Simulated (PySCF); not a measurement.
Molfile (atoms numbered from 1):
```
C4H12OP
     RDKit          3D

 18 17  0  0  0  0  0  0  0  0999 V2000
    1.9698   -0.9097    0.8406 C   0  0  0  0  0  0  0  0  0  0  0  0
    0.9072   -0.0842    0.4125 O   0  0  0  0  0  0  0  0  0  0  0  0
    1.0956    0.5234   -0.8313 C   0  0  0  0  0  0  0  0  0  0  0  0
   -0.1170    1.4221   -1.0367 C   0  0  0  0  0  0  0  0  0  0  0  0
   -1.5719    0.6285   -0.3017 P   0  0  0  0  0  0  0  0  0  0  0  0
   -1.8801   -1.0442   -0.8760 C   0  0  0  0  0  0  0  0  0  0  0  0
    2.8975   -0.3252    0.9618 H   0  0  0  0  0  0  0  0  0  0  0  0
    1.6861   -1.3320    1.8124 H   0  0  0  0  0  0  0  0  0  0  0  0
    2.1540   -1.7313    0.1262 H   0  0  0  0  0  0  0  0  0  0  0  0
    2.0220    1.1258   -0.8663 H   0  0  0  0  0  0  0  0  0  0  0  0
    1.1642   -0.2305   -1.6408 H   0  0  0  0  0  0  0  0  0  0  0  0
   -0.0103    2.3887   -0.5173 H   0  0  0  0  0  0  0  0  0  0  0  0
   -0.3257    1.6303   -2.0975 H   0  0  0  0  0  0  0  0  0  0  0  0
   -1.4972    0.6659    1.1007 H   0  0  0  0  0  0  0  0  0  0  0  0
   -2.6930    1.4207   -0.6272 H   0  0  0  0  0  0  0  0  0  0  0  0
   -2.8042   -1.4239   -0.4163 H   0  0  0  0  0  0  0  0  0  0  0  0
   -1.9929   -1.0413   -1.9700 H   0  0  0  0  0  0  0  0  0  0  0  0
   -1.0315   -1.6761   -0.5814 H   0  0  0  0  0  0  0  0  0  0  0  0
  1  2  1  0
  2  3  1  0
  3  4  1  0
  4  5  1  0
  5  6  1  0
  1  7  1  0
  1  8  1  0
  1  9  1  0
  3 10  1  0
  3 11  1  0
  4 12  1  0
  4 13  1  0
  5 14  1  0
  5 15  1  0
  6 16  1  0
  6 17  1  0
  6 18  1  0
M  CHG  1   5   1
M  END
```

Geometry: PBE0-D3(BJ)/def2-SVP; GIAO shifts from PySCF, gas phase, non-relativistic, averaged over equivalent atoms.

At PBE/pcSseg-1 (169 basis functions, 29 s wall time on 1 thread of an Arm Neoverse V1, shared host):
```csv
atoms,δ (ppm)
C3,65.2
C1,62.7
C4,22.6
C6,-0.8
O2,44.5
P5,-61.4
H14/H15,5.93
H10/H11,3.81
H7/H8/H9,3.77
H12/H13,2.66
H16/H17/H18,1.98
```

Chemical shifts δ = σref − σ; TMS for ¹³C (180.03 ppm), ¹H (31.20 ppm); ¹⁷O (334.63 ppm) against H2O; ³¹P (295.64 ppm) vs H3PO4, all at this level.

**Question.** Predict the values at PBE0/pcSseg-1 on the same geometry.

**Answer.** 
| atoms | δ at PBE0/pcSseg-1 | change |
| --- | --- | --- |
| C3 | 62.1 | -3.1 |
| C1 | 60.7 | -2.0 |
| C4 | 21.0 | -1.6 |
| C6 | -1.1 | -0.3 |
| O2 | 27.7 | -16.8 |
| P5 | -64.5 | -3.1 |
| H14/H15 | 5.86 | -0.07 |
| H10/H11 | 3.69 | -0.12 |
| H7/H8/H9 | 3.69 | -0.08 |
| H12/H13 | 2.58 | -0.08 |
| H16/H17/H18 | 2.00 | +0.02 |

References, each an isolated molecule treated in the same way: ¹³C (σ = 184.41 ppm) and ¹H (σ = 31.27 ppm) against TMS; ¹⁷O (σ = 334.56 ppm) vs H2O; ³¹P (σ = 310.13 ppm) vs H3PO4.

The largest change is at O2 (ether oxygen). Cost: 169 basis functions, 26 s wall time on 1 thread of an Arm Neoverse V1, shared host. The order of the carbon signals is the same at both levels.

Experimental scales use liquid or dissolved standards, which lie at an offset from isolated H2O (liquid H2O: subtract about 36 ppm) and H3PO4.
